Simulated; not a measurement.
Input file for the program: U-r2SCAN/cc-pVTZ on C2H2 (SMILES C#C), a point of a bond scan (R = 1.435 Å).

Input:
```yaml
crystal:
  periodic: [false, false, false]
  atoms:
    - {symbol: C, position_ang: [-0.00000000, -0.00000000, -0.59839536]}
    - {symbol: C, position_ang: [0.00000000, 0.00000000, 0.59839536]}
    - {symbol: H, position_ang: [0.00000000, 0.00000000, -2.03299943]}
    - {symbol: H, position_ang: [0.00000000, 0.00000000, 1.66106504]}
basis:
  gaussian:
    orbitals: cc-pVTZ
hamiltonian:
  xc: {name: r2SCAN}
magnetization: {spin_polarized: true, initial_magnetization: 0}
```

The head of its log:

```
WARN dft: RAYON_NUM_THREADS=2 ignored (pool sized by the plan → 2); use --threads N
Functional definition: r2SCAN
integrals: 0.01 GiB planned
448 factors; their error is unknown
mean field: 0.22 GiB planned
mean field evaluation 1: about -2096.3291 eV, gradient 3.4e1 eV
mean field evaluation 2: about -2090.1732 eV, gradient 4.6e1 eV
```

### Question
What total energy does the run end on?

### Answer
-77.2509 hartree.
